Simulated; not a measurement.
Geometry optimisation, RKS BLYP/def2-SVP.

The input (input.yaml):

```yaml
crystal:
  periodic: [false, false, false]
  atoms:
    - { symbol: C, position_ang: [-1.1154, 1.4097, -0.129] }
    - { symbol: C, position_ang: [-0.3825, 0.1762, -0.3508] }
    - { symbol: O, position_ang: [0.9443, 0.3256, 0.0794] }
    - { symbol: C, position_ang: [1.1921, -0.911, 0.786] }
    - { symbol: S, position_ang: [1.9208, -2.2261, -0.2292] }
    - { symbol: S, position_ang: [-0.6679, -1.0551, 0.9015] }
    - { symbol: H, position_ang: [-2.203, 1.297, -0.3318] }
    - { symbol: H, position_ang: [-1.0195, 1.8637, 0.8704] }
    - { symbol: H, position_ang: [-0.8132, 2.2488, -0.7882] }
    - { symbol: H, position_ang: [-0.423, -0.1764, -1.3613] }
    - { symbol: H, position_ang: [1.6037, -0.7694, 1.774] }
    - { symbol: H, position_ang: [1.0406, -2.2381, -1.1871] }
basis:
  gaussian: { orbitals: def2-SVP }
hamiltonian:
  xc: blyp
relax:
  f_tol: 0.015
  max_steps: 40
```

Launched with:

```bash
$ dft run input.yaml --threads 2 --pin off --max-ram 3072MiB --backend cpu --events-out ev --progress --plain --runs-dir out
```

Q: Where does it end, and by what steps?

A: The forces met the threshold. After 7 steps the energy has fallen by 0.826 eV; H12 moved furthest, 0.60 Å.

| step | energy less start (eV) | largest force component (eV/Å) | accepted |
| --- | --- | --- | --- |
| 0 | 0.0000 | 3.254 | yes |
| 1 | -0.6943 | 1.193 | yes |
| 2 | -0.7911 | 0.580 | yes |
| 3 | -0.8101 | 0.211 | yes |
| 4 | -0.8195 | 0.141 | yes |
| 5 | -0.8239 | 0.074 | yes |
| 6 | -0.8255 | 0.031 | yes |
| 7 | -0.8257 | 0.011 | yes |

```xyz
12
Properties=species:S:1:pos:R:3
C -1.126 1.540 -0.028
C -0.506 0.217 -0.446
O 0.931 0.195 -0.271
C 1.062 -0.901 0.636
S 2.188 -2.252 0.105
S -0.786 -1.248 0.705
H -2.228 1.511 -0.156
H -0.894 1.772 1.030
H -0.727 2.353 -0.670
H -0.779 -0.042 -1.494
H 1.477 -0.587 1.618
H 1.466 -2.614 -0.995
```

Run time: 25 s on 2 threads of Arm Neoverse V1 (shared host), peak memory 0.17 GiB.
